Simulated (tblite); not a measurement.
C3H3F3.
SMILES with atom numbers: `[F:1]/[CH:2]=[CH:3]\[CH:4]([F:5])[F:6]` (hydrogens: H7 on C2; H8 on C3; H9 on C4)

Structure used (GFN2-xTB), in Å, numbered top down from 1:
```xyz
9
C3H3F3 angstrom
F      1.3481    1.3534   -0.7800
C      1.3855    0.2162   -0.0839
C      0.2925   -0.4328    0.2730
C     -1.0909    0.0342   -0.0627
F     -1.8201    0.2077    1.0690
F     -1.7472   -0.9085   -0.7857
H      2.3965   -0.0917    0.1398
H      0.3604   -1.3483    0.8364
H     -1.1111    0.9758   -0.6311
```

Level: GFN2-xTB in tblite, geometry and Hessian alike; calculated harmonic values, unscaled, isolated species. Against measured fundamentals such values can be off by several per cent, at times by over 20. One conformer, not necessarily the lowest.

Harmonic wavenumbers (cm⁻¹): 39.1, 177.0, 235.1, 405.2, 505.9, 526.8, 656.4, 803.4, 865.4, 976.0, 1011.0, 1072.0, 1105.0, 1187.5, 1250.7, 1251.1, 1321.8, 1719.7, 2907.3, 3085.4, 3129.9.

A = 6908, B = 2044, C = 1920 MHz; mass 96.019 u (most abundant isotopes); point group Cs, symmetry number 1.

Q: Zero-point energy?

A: Half the sum of the wavenumbers: 12116 cm⁻¹ = 144.94 kJ/mol.

Q: Entropy at 298.15 K, 1 bar (ideal gas, RRHO, classical rotation)?

A: Translation 165.78, rotation 112.44, vibration 53.87: S = 332.1 J/(mol K).

Q: And Cp and H(298.15 K) − H(0)?

A: Cp = 90.65 J/(mol K), of which vibrations give 57.40 (their classical limit is 21 R = 174.6); H(298.15 K) − H(0) = 18.18 kJ/mol without the zero-point energy, 8.27 from vibrations.

Q: How do the functions run with temperature in this model?

A: 
```tsv
T (K)	S (J/(mol K))	Cp (J/(mol K))	H − H(0) (kJ/mol)	G − H(0) (kJ/mol)	ln q(vib)
150	281.6	60.4	7.03	-35.21	1.51
250	317.0	80.5	14.06	-65.20	2.61
400	361.6	110.5	28.45	-116.18	4.30
600	412.3	139.1	53.64	-193.72	6.57
900	473.8	163.6	99.42	-327.00	9.82
```

q(vib) and H(0) count from the zero-point level.

Q: Blend soft modes into free rotors: weight 1/[1 + (100 cm⁻¹/ν̃)⁴] for the oscillator and the rest for a rotor with moment μB/(μ + B), μ = h/(8π²ν), B = 10⁻⁴⁴ kg m². What vibrational entropy results?

A: 47.68 J/(mol K) in place of 53.87, which changes −T·S at 298.15 K by +1.85 kJ/mol.

Q: Which modes carry the vibrational entropy at 298.15 K?

A: 39.1 cm⁻¹: 22.19; 177.0 cm⁻¹: 9.87; 235.1 cm⁻¹: 7.70; 405.2 cm⁻¹: 3.95; 505.9 cm⁻¹: 2.69; 526.8 cm⁻¹: 2.49 J/(mol K); the other 15 give 4.98 together.

Hindered rotation and anharmonicity are outside this model. Other conformers, if any are populated, would add a mixing term that is left out.

The GFN2-xTB harmonic vibrations run behind this (9 atoms in its input) took 0.33 s (wall time) on one thread of Intel Xeon at 2.5 GHz, with a peak memory of 0.18 GiB. The host was shared with other jobs, which can slow a run.
